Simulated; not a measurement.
Breaking the C1–H2 bond in CH2 (SMILES [CH2]) (multiplicity 3 held, fragments rigid). Energies count from the point at 1.078 Å.
Geometry at that point (charge 0, multiplicity 3):
```xyz
3

C      0.000     0.103     0.000
H     -0.995    -0.313     0.000
H      0.997    -0.306     0.000
```

Unrestricted levels (U-) break spin symmetry where that is lower. Active spaces are followed from a long bond inwards. Levels need not reach the same state.

Correlated levels freeze the cores.

The values were computed with Gaussian orbitals. Each number belongs to the level named beside it.

U-PBE/cc-pVTZ gives 462.2 kJ/mol for the energy at R = 3.450 Å.

### Question
Predict the shift from PBE, with its sign, for: U-r2SCAN/cc-pVTZ, U-wB97X-V/cc-pVTZ, U-MP2/cc-pVTZ, U-CCSD(T)/cc-pVTZ, SC-NEVPT2 on CASSCF(4,4)/cc-pVTZ, FIC-MRCISD+Q on CASSCF(4,4)/cc-pVTZ.

### Answer
U-r2SCAN/cc-pVTZ 13.5; U-wB97X-V/cc-pVTZ -21.2; U-MP2/cc-pVTZ 31.1; U-CCSD(T)/cc-pVTZ 43.0; SC-NEVPT2 on CASSCF(4,4)/cc-pVTZ -24.5; FIC-MRCISD+Q on CASSCF(4,4)/cc-pVTZ -22.5 kJ/mol. 3 of 6 lie above PBE; the widest gap is to U-CCSD(T)/cc-pVTZ.

Doubts at one or more of the structures used: a spin-contaminated determinant (U-r2SCAN/cc-pVTZ, U-MP2/cc-pVTZ, U-CCSD(T)/cc-pVTZ).
